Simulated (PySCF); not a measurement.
Predicted microwave data (PBE0/def2-SVPD in PySCF (dipole) on a GFN2-xTB geometry, gas phase) for one isomer of C6H10:

```
Rotational constants : A = 13001, B = 1357, C = 1338 MHz
Dipole components    : |μa| = 0.00 D, |μb| = 0.22 D, |μc| = 0.15 D
Inertial defect      : -33.57 u·Å²
κ                    : -1.00
```

Question: Which candidate fits, each taken in the one conformer that was computed?
A. `[CH2:1]=[CH:2][C:3](=[CH2:4])[CH2:5][CH3:6]` with C1–C2–C3–C4 -179°, C2–C3–C5–C6 79° (2-ethyl-1,3-butadiene)
B. `[CH3:1][CH:2]=[C:3]=[CH:4][CH2:5][CH3:6]` with C3–C4–C5–C6 118°
C. `[CH2:1]=[C:2]=[CH:3][CH2:4][CH2:5][CH3:6]` with C2–C3–C4–C5 112°, C3–C4–C5–C6 179° (1,2-hexadiene)

Answer: B. It is CC=C=CCC, a near-prolate asymmetric top, point group C1. The candidates at the same level (rigid rotor, commonest isotopes):

```tsv
SMILES	A (MHz)	B (MHz)	C (MHz)	μa (D)	μb (D)	μc (D)	Δ (u·Å²)	point group	rotor
C=CC(=C)CC	4144	3347	2081	0.21	0.17	0.04	-30.11	C1	asymmetric top
C=C=CCCC	12327	1385	1349	0.49	0.01	0.01	-31.20	C1	near-prolate asymmetric top
CC=C=CCC	13001	1357	1338	0.00	0.22	0.15	-33.57	C1	near-prolate asymmetric top
```

`C=C=CCCC` has A 5 % too low; `C=CC(=C)CC` has B 147 % too high. No structure here is proved a minimum.

Time and hardware: 3 timed runs behind this (TDDFT PBE0/def2-SVPD; inputs of 16 atoms) took 18 to 79 s of wall time each, on one thread of various Arm Neoverse and Intel Xeon processors. The hosts were shared with other jobs.
